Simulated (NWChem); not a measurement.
**HF/3-21G run of CH3BO (Borane carbonyl)**

Aim: the vertical ionisation energy of CH3BO (Borane carbonyl) at HF/3-21G, from 2 runs. 

The calculation is run with NWChem 7.3.0.

## 1. The system as given

CH3BO: 6 atoms, total charge 0, spin state singlet. As SMILES, `[BH3-]C#[O+]`. The shape is that of a PBE0-D4/def2-TZVP optimisation.

Bond lengths: B1–C2 1.512 Å, C2–O3 1.127 Å, B1–H4 1.209 Å, B1–H5 1.209 Å, B1–H6 1.209 Å. Angles: B1–C2–O3 179.9°, C2–B1–H4 104.6°, C2–B1–H5 104.5°, C2–B1–H6 104.5°, H4–B1–H5 113.9°, H4–B1–H6 113.9°, H5–B1–H6 113.9°.

## 2. The energy at HF/3-21G

Contents of mol.nw:

```
start mol
memory stack 880 mb heap 220 mb global 1100 mb
geometry units au noautosym nocenter noautoz
 B   -0.51997704   0.79317475  -0.37777515
 C    0.93386486  -1.42802824   0.67888411
 O    2.01883221  -3.08240787   1.46703219
 H   -2.71580100   0.22999857  -0.09509102
 H    0.13141155   0.91674394  -2.56398041
 H    0.15166942   2.57048106   0.89093028
end
basis spherical bse
 B library 3-21G
 C library 3-21G
 O library 3-21G
 H library 3-21G
end
scf
 thresh 1e-08
 maxiter 80
 noprint "final vectors analysis"
end
task scf energy
```

On the command line:

```sh
$ nwchem mol.nw > mol.out
```

Log:

```text
Northwest Computational Chemistry Package (NWChem) 7.3.0
             --------------------------------------------------------

           Job information
           ---------------

    nwchem branch   = 7.3.0
    use scalapack   = T
    input           = mol.nw
    prefix          = mol.
    data base       = ./mol.db
    status          = startup
    nproc           =        1

           Memory information
           ------------------

    heap     =     28835838 doubles =      220.0 Mbytes
    stack    =    115343355 doubles =      880.0 Mbytes
    global   =    144179200 doubles =     1100.0 Mbytes (distinct from heap & stack)
    total    =    288358393 doubles =     2200.0 Mbytes
    verify   = yes
    hardfail = no

           Directory information
           ---------------------

  0 permanent = .
  0 scratch   = .

                                NWChem Input Module
                                -------------------

                             Geometry "geometry" -> ""
                             -------------------------

 Output coordinates in a.u. (scale by  1.000000000 to convert to a.u.)

  No.       Tag          Charge          X              Y              Z
 ---- ---------------- ---------- -------------- -------------- --------------
[... 17 lines left out ...]
            Nuclear Dipole moment (a.u.)
[... 93 lines left out ...]
 Total energy =    -139.019267
 1-e energy   =    -298.761336
 2-e energy   =     102.911818
[... 6 lines left out ...]
         Quadratically convergent ROHF
[... 1 line left out ...]
 Convergence threshold     :          1.000E-08
[... 1 line left out ...]
 Final Fock-matrix accuracy:          1.000E-10
[... 11 lines left out ...]
       Final RHF  results
[... 2 lines left out ...]
         Total SCF energy =   -138.351274644355
      One-electron energy =   -298.846445190475
      Two-electron energy =    103.664920016343
 Nuclear repulsion energy =     56.830250529776
[... 1 line left out ...]
        Time for solution =      0.4s

             Final eigenvalues
             -----------------

              1
    1  -20.6396
    2  -11.3999
    3   -7.5180
    4   -1.6053
    5   -0.9062
    6   -0.7956
    7   -0.7005
    8   -0.7004
    9   -0.5564
   10   -0.4682
   11   -0.4682
   12    0.1024
   13    0.1024
   14    0.2871
   15    0.3602
   16    0.3604
   17    0.3635
   18    0.4640
   19    0.6257
   20    0.6257
   21    0.8407

 center of mass
 --------------
 x =   0.84042376 y =  -1.28392856 z =   0.61080287

 moments of inertia (a.u.)
 ------------------
         154.927342800901          74.843233887004         -35.625101145005
          74.843233887004          89.701882787128          54.384930036879
         -35.625101145005          54.384930036879         178.068051301741

  Mulliken analysis of the total density
  --------------------------------------

    Atom       Charge   Shell Charges
 -----------   ------   -------------------------------------------------------
    1 B    5     5.08   1.99  0.37  1.43  0.63  0.67
    2 C    6     5.54   1.99  0.47  1.37  0.95  0.75
    3 O    8     8.43   1.99  0.45  2.08  1.54  2.37
    4 H    1     0.99   0.43  0.55
    5 H    1     0.99   0.43  0.55
    6 H    1     0.99   0.43  0.55

       Multipole analysis of the density wrt the origin
       ------------------------------------------------

     L   x y z        total         open         nuclear
     -   - - -        -----         ----         -------
     0   0 0 0     -0.000000      0.000000     22.000000

     1   1 0 0      0.367599      0.000000     16.721242
[... 8 lines of this table left out ...]
     2   0 0 2    -14.669290      0.000000     28.073134

 Task  times  cpu:        0.4s     wall:        0.4s
 Total times  cpu:        0.4s     wall:        0.4s
```

It took 0.98 s on 1 thread of Intel Xeon Platinum 8488C (Sapphire Rapids), shared host; peak memory 0.099 GiB.

## 3. The doublet cation, same level

Contents of work.nw:

```
START work
TITLE "CH3BO energy"
memory stack 880 mb heap 220 mb global 1100 mb
charge 1

GEOMETRY units angstrom noautosym nocenter noautoz
   B       -0.275160       0.419730      -0.199910
   C        0.494180      -0.755680       0.359250
   O        1.068320      -1.631140       0.776320
   H       -1.437140       0.121710      -0.050320
   H        0.069540       0.485120      -1.356800
   H        0.080260       1.360240       0.471460
END

BASIS spherical bse
   * library 3-21G
END

SCF
   nopen 1
   uhf
   thresh 1e-08
   maxiter 80
   print low
END

TASK scf energy
```

On the command line:

```sh
$ nwchem work.nw > work.out
```

Log:

```text
Northwest Computational Chemistry Package (NWChem) 7.3.0
             --------------------------------------------------------

           Job information
           ---------------

    nwchem branch   = 7.3.0
    use scalapack   = T
    input           = work.nw
    prefix          = work.
    data base       = ./work.db
    status          = startup
    nproc           =        1

           Memory information
           ------------------

    heap     =     28835836 doubles =      220.0 Mbytes
    stack    =    115343361 doubles =      880.0 Mbytes
    global   =    144179200 doubles =     1100.0 Mbytes (distinct from heap & stack)
    total    =    288358397 doubles =     2200.0 Mbytes
    verify   = yes
    hardfail = no

           Directory information
           ---------------------

  0 permanent = .
  0 scratch   = .

                                NWChem Input Module
                                -------------------

                                   CH3BO energy
                                   ------------

 Scaling coordinates for geometry "geometry" by  1.889725989
 (inverse scale =  0.529177249)

                             Geometry "geometry" -> ""
                             -------------------------

 Output coordinates in angstroms (scale by  1.889725989 to convert to a.u.)

[... 19 lines left out ...]
            Nuclear Dipole moment (a.u.)
[... 52 lines left out ...]
                      Basis "ao basis" -> "ao basis" (spherical)
                      -----
  [basis functions not shown]

 Summary of "ao basis" -> "ao basis" (spherical)
 ------------------------------------------------------------------------------
       Tag                 Description            Shells   Functions and Types
 ---------------- ------------------------------  ------  ---------------------
 B                           3-21G                   5        9   3s2p
 C                           3-21G                   5        9   3s2p
 O                           3-21G                   5        9   3s2p
 H                           3-21G                   2        2   2s

                                 NWChem SCF Module
                                 -----------------

                                   CH3BO energy

  ao basis        = "ao basis"
  functions       =    33
  atoms           =     6
  alpha electrons =    11
  beta  electrons =    10
  charge          =   1.00
  wavefunction    = UHF
  input vectors   = atomic
  output vectors  = ./work.movecs
  use symmetry    = F
  symmetry adapt  = F

 Forming initial guess at       0.0s

 Starting SCF solution at       0.0s

  ga_iter_lsolve: convergence stagnant ... aborting solve

       Final UHF  results
       ------------------

         Total SCF energy =   -137.925844497314
      One electron energy =   -292.649849443527
      Two electron energy =     97.893750343815
 Nuclear repulsion energy =     56.830254602398

                       Sz =      0.5000
                 Sz(Sz+1) =      0.7500
                      S^2 =      0.7881

        Time for solution =      2.3s

 Task  times  cpu:        2.4s     wall:        2.4s
 Total times  cpu:        2.4s     wall:        2.4s
```

It took 3 s on 1 thread of Intel Xeon Platinum 8488C (Sapphire Rapids), shared host; peak memory 0.097 GiB.

## 4. What came out

Level: HF/3-21G.

| quantity | value |
| --- | --- |
| singlet CH3BO: total energy | -138.35127 Eh |
| singlet CH3BO: dipole moment | 1.84 D |
| doublet cation: total energy | -137.92584 Eh |
| doublet cation: ⟨S²⟩ | 0.788 |
| vertical ionisation energy (to the doublet cation) | 11.577 eV |

Removing an electron at fixed nuclei costs 11.58 eV (267 kcal/mol).
